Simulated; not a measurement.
**BClH2 (SMILES BCl), step by step**

We compute a structure relaxation (singlet BClH2, wB97/LANL2DZ), then vibrational wavenumbers (singlet BClH2, wB97/LANL2DZ), then a single-point energy (singlet BClH2, MP2/3-21G), then the energy (doublet [BClH2]+, UMP2/3-21G), then a structure relaxation (doublet [BClH2]+, U-wB97/LANL2DZ) of BClH2 and its partners. 

The calculation is run with an electronic-structure code.

**1. The system as given**

BClH2 has 4 atoms, charge 0, and is taken as a singlet. SMILES: `BCl`. The shape was changed from the relaxed one by the stated rule. The run starts from this shape.

Bond lengths: B1–Cl2 1.767 Å, B1–H3 1.307 Å, B1–H4 1.169 Å. Angles: Cl2–B1–H3 115.8°, Cl2–B1–H4 117.3°, H3–B1–H4 124.0°.

**2. A structure relaxation at wB97/LANL2DZ (core potential) (run 1)**

File in.yaml:

```yaml
crystal:
  periodic: [false, false, false]
  atoms:
    - {symbol: B, position_ang: [-0.126528, 0.110524, -0.011814]}
    - {symbol: Cl, position_ang: [1.348096, -0.443808, 0.788626]}
    - {symbol: H, position_ang: [-1.188402, -0.626267, 0.180259]}
    - {symbol: H, position_ang: [-0.005963, 0.866974, -0.894392]}
basis:
  gaussian:
    orbitals: LANL2DZ.json
hamiltonian:
  xc: {name: wB97}
relax: {}
```

The basis set LANL2DZ is read from a file made from the Basis Set Exchange's data (not shown).

Started as:

```sh
dft run in.yaml --threads 1 --pin off --max-ram 2610MiB --events-out events.jsonl --progress --plain --runs-dir runs
```

Output:

```text
Warning: RAYON_NUM_THREADS=1 ignored (pool sized by the plan → 1); use --threads N
The last accepted step is kept in runs//last_step.txt (removed where the run ends without a failure and the disk answers)
[... 70 lines left out ...]
Total energy: -1115.32513142 eV, -40.9874425853 hartree
[... 4 lines left out ...]
Dipole moment:    -0.288509     0.090302    -0.173768 e Å
```

It took 9 s on 1 thread of Intel Xeon Platinum 8488C (Sapphire Rapids), shared host; peak memory 0.12 GiB.

Step by step:

| step | energy from the first frame kept (eV) | largest force (eV/Å) |
| --- | --- | --- |
| 1 | 0.0000 | 3.0767 |
| 2 | -0.1247 | 1.5671 |
| 3 | -0.2323 | 0.2694 |
| 4 | -0.2353 | 0.1143 |
| 5 | -0.2372 | 0.0249 |
| 6 | -0.2373 | 0.0038 |

After the run. Bond lengths: B1–Cl2 1.791 Å, B1–H3 1.191 Å, B1–H4 1.191 Å. Angles: Cl2–B1–H3 117.3°, Cl2–B1–H4 117.3°, H3–B1–H4 125.3°.

**3. Vibrational wavenumbers at wB97/LANL2DZ (core potential) (run 2)**

File in.yaml:

```yaml
crystal:
  periodic: [false, false, false]
  atoms:
    - {symbol: B, position_ang: [-0.137254, 0.021942, -0.071136]}
    - {symbol: Cl, position_ang: [1.344359, -0.441785, 0.821127]}
    - {symbol: H, position_ang: [-1.138989, -0.567934, 0.187987]}
    - {symbol: H, position_ang: [-0.040913, 0.895199, -0.875300]}
basis:
  gaussian:
    orbitals: LANL2DZ.json
hamiltonian:
  xc: {name: wB97}
phonons:
  temperatures:
    t_min: 100
    t_max: 600
    t_step: 100
```

The basis set LANL2DZ is read from a file made from the Basis Set Exchange's data (not shown).

Started as:

```sh
dft run in.yaml --threads 1 --pin off --max-ram 2610MiB --events-out events.jsonl --progress --plain --runs-dir runs
```

Output:

```text
Warning: RAYON_NUM_THREADS=1 ignored (pool sized by the plan → 1); use --threads N
[... 176 lines left out ...]
Total energy: -1115.32513201 eV, -40.9874426067 hartree
[... 4 lines left out ...]
Dipole moment:    -0.288511     0.090302    -0.173768 e Å
Vibrations: 787.39 873.62 1011.92 1187.88 2665.92 2812.85 cm⁻¹, zero-point energy 0.578979 eV
```

Run time: 17 s. Hardware: 1 thread of Intel Xeon Platinum 8488C (Sapphire Rapids), shared host; peak memory 0.11 GiB.

**4. A single-point energy at MP2/3-21G (run 3)**

File molecule.yaml:

```yaml
basis:
  gaussian:
    orbitals: 3-21G.json
crystal:
  periodic: [false, false, false]
  atoms:
    - symbol: B
      position_ang: [-0.137254, 0.021942, -0.071136]
    - symbol: Cl
      position_ang: [1.344359, -0.441785, 0.821127]
    - symbol: H
      position_ang: [-1.138989, -0.567934, 0.187987]
    - symbol: H
      position_ang: [-0.040913, 0.895199, -0.875300]
correlation:
  method: mp2
output: {orbitals: {seedname: orbitals}}
```

The basis set 3-21G is read from a file made from the Basis Set Exchange's data (not shown).

Started as:

```sh
dft run molecule.yaml --threads 1 --pin off --max-ram 2610MiB --events-out events.jsonl --progress --plain --runs-dir runs
```

Output:

```text
Warning: RAYON_NUM_THREADS=1 ignored (pool sized by the plan → 1); use --threads N
Functional definition: HF
  name "HF"
  exchange = exact_x
  correlation = 0
300 factors; integrals over basis functions are off by at most 5.9e-4 eV
mean field evaluation 1: about -13142.7556 eV, gradient 1.2e1 eV
mean field evaluation 2: about -13142.7482 eV, gradient 1.2e1 eV
mean field evaluation 4: about -13143.3821 eV, gradient 1.2e0 eV
mean field evaluation 8: about -13143.3881 eV, gradient 3.0e-5 eV
mean field -13143.38809221 eV, -483.0106034804 hartree, gradient 2.1e-6 eV, S^2 0.000000; 0 other end points of the search recorded, 0 dependent functions left out
6 core orbitals not correlated: weight in the atoms' cores, before any rotation towards them, 1.000 or more for the frozen orbitals, at most 0.000 for the correlated occupied ones
reference -13143.38809221 eV, -483.0106034804 hartree; 6, 6 occupied and 14, 14 virtual orbitals, 300 factors
second order -2.70605055 eV of doubles, -0.00000000 eV of singles
Total energy: -13146.09414277 eV, -483.1100490040 hartree
```

Wall time 0.14 s (1 thread of Intel Xeon Platinum 8488C (Sapphire Rapids), shared host).

**5. The doublet cation: a single-point energy at UMP2/3-21G (run 4)**

File molecule.yaml:

```yaml
crystal:
  periodic: [false, false, false]
  atoms:
    - {symbol: B, position_ang: [-0.137254, 0.021942, -0.071136]}
    - {symbol: Cl, position_ang: [1.344359, -0.441785, 0.821127]}
    - {symbol: H, position_ang: [-1.138989, -0.567934, 0.187987]}
    - {symbol: H, position_ang: [-0.040913, 0.895199, -0.875300]}
basis:
  gaussian:
    orbitals: 3-21G.json
total_charge: 1
magnetization:
  spin_polarized: true
  initial_magnetization: 1
correlation:
  method: mp2
```

The basis set 3-21G is read from a file made from the Basis Set Exchange's data (not shown).

Started as:

```sh
dft run molecule.yaml --threads 1 --pin off --max-ram 2610MiB --events-out events.jsonl --progress --plain --runs-dir runs
```

Output (excerpt; [...] marks lines left out):

```text
Warning: RAYON_NUM_THREADS=1 ignored (pool sized by the plan → 1); use --threads N
[... 2 set-up lines as earlier in the session ...]
[...]
300 factors; integrals over basis functions are off by at most 5.9e-4 eV
[...]
mean field -13132.40782673 eV, -482.6070861665 hartree, gradient 1.5e-6 eV, S^2 0.755415; 5 other end points of the search recorded, 0 dependent functions left out
6 core orbitals not correlated: weight in the atoms' cores, before any rotation towards them, 1.000 or more for the frozen orbitals, at most 0.000 for the correlated occupied ones
reference -13132.40782673 eV, -482.6070861665 hartree; 6, 5 occupied and 14, 15 virtual orbitals, 300 factors
second order -2.30616646 eV of doubles, -0.00000000 eV of singles
Total energy: -13134.71399319 eV, -482.6918362209 hartree
```

Wall time 0.36 s (1 thread of Intel Xeon Platinum 8488C (Sapphire Rapids), shared host).

**6. The doublet cation: a structure relaxation at U-wB97/LANL2DZ (core potential) (run 5)**

File input.yaml:

```yaml
crystal:
  periodic: [false, false, false]
  atoms:
    - {symbol: B, position_ang: [-0.137254, 0.021942, -0.071136]}
    - {symbol: Cl, position_ang: [1.344359, -0.441785, 0.821127]}
    - {symbol: H, position_ang: [-1.138989, -0.567934, 0.187987]}
    - {symbol: H, position_ang: [-0.040913, 0.895199, -0.875300]}
basis:
  gaussian: {orbitals: LANL2DZ.json}
total_charge: 1
magnetization: {spin_polarized: true, initial_magnetization: 1}
hamiltonian: {xc: {name: wB97}}
relax: {}
```

The basis set LANL2DZ is read from a file made from the Basis Set Exchange's data (not shown).

Started as:

```sh
dft run input.yaml --threads 1 --pin off --max-ram 2610MiB --events-out events.jsonl --progress --plain --runs-dir runs
```

Output (excerpt; [...] marks lines left out):

```text
Warning: RAYON_NUM_THREADS=1 ignored (pool sized by the plan → 1); use --threads N
[... 1 set-up line as earlier in the session ...]
[... 64 lines left out ...]
Total energy: -1103.50918419 eV, -40.5532145337 hartree
[... 4 lines left out ...]
Dipole moment:    -0.523628     0.163888    -0.315297 e Å
```

Wall time 12 s (1 thread of Intel Xeon Platinum 8488C (Sapphire Rapids), shared host); peak memory 0.16 GiB.

Steps, from the record of the run:

```csv
step,energy from the first frame kept (eV),largest force (eV/Å)
1,0.0000,0.5535
2,-0.0070,0.3377
3,-0.0099,0.1774
4,-0.0132,0.0790
5,-0.0143,0.0080
```

After the run. Bond lengths: B1–Cl2 1.736 Å, B1–H3 1.212 Å, B1–H4 1.212 Å. Angles: Cl2–B1–H3 120.0°, Cl2–B1–H4 120.0°, H3–B1–H4 120.1°.

**7. Outcome**

```
                                                                             quantity          value
                                         run 1, wB97/LANL2DZ: total energy at the end   -40.98744 Eh
                                                   run 1, wB97/LANL2DZ: dipole moment         1.67 D
                                        run 2, wB97/LANL2DZ: largest force on an atom     0.004 eV/Å
                                      run 2, wB97/LANL2DZ: lowest harmonic wavenumber       787 cm⁻¹
                                     run 2, wB97/LANL2DZ: highest harmonic wavenumber      2813 cm⁻¹
                                               run 2, wB97/LANL2DZ: zero-point energy    55.9 kJ/mol
                                                       run 3, MP2/3-21G: total energy  -483.11005 Eh
                                run 3, MP2/3-21G: HOMO energy (Hartree–Fock orbitals)      -12.13 eV
                                run 3, MP2/3-21G: LUMO energy (Hartree–Fock orbitals)        1.68 eV
                              run 3, MP2/3-21G: HOMO–LUMO gap (Hartree–Fock orbitals)       13.81 eV
                        run 3, MP2/3-21G: correlation energy (6 core orbitals frozen)      -99.4 mEh
                                                  doublet cation, run 4: total energy  -482.69184 Eh
                   doublet cation, run 4: correlation energy (6 core orbitals frozen)      -84.8 mEh
                                                          doublet cation, run 4: ⟨S²⟩          0.755
                                       doublet cation, run 5: total energy at the end   -40.55321 Eh
                                                          doublet cation, run 5: ⟨S²⟩          0.754
                        vertical ionisation energy (to the doublet cation), MP2/3-21G      11.380 eV
adiabatic ionisation energy (to the doublet cation, no zero-point term), wB97/LANL2DZ      11.816 eV
```

**Reading.** At MP2/3-21G: removing an electron at fixed nuclei costs 11.38 eV (262 kcal/mol). At wB97/LANL2DZ: the adiabatic ionisation energy (to the doublet cation, no zero-point term) is 11.82 eV (1140 kJ/mol). The optimisation (run 1, wB97/LANL2DZ) took 5 steps and changed the energy by -0.237 eV. Mulliken charges (run 1, wB97/LANL2DZ) run from -0.14 on B1 to +0.12 on H4. All 6 modes are real, so the shape is a minimum at this level. The optimisation (doublet cation, run 5) took 4 steps and changed the energy by -0.014 eV.
